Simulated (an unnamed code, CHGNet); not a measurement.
For PdS (P4₂/m, No. 84), the machine-learned potential CHGNet 0.3.0 (trained on PBE and PBE+U data) gives:

* **lattice parameter a**: 6.493 Å
* **lattice parameter c**: 6.730 Å

**Question.** What does PBEsol (unnamed code, plane waves, PAW) give for the same quantities?

**Answer.** 
- lattice constant a: 6.404 Å (falls by 1.4 %)
- lattice parameter c: 6.579 Å (decreases by 2.2 %)

Changes are worked out from the printed values.

Unless a cell is named, each level is at its own relaxed cell (CHGNet 0.3.0 17.73, PBEsol 16.86 Å³/atom).

The unnamed code's density-functional and Hartree–Fock values are scalar-relativistic unless marked +SOC, with PAW data made under PBE.
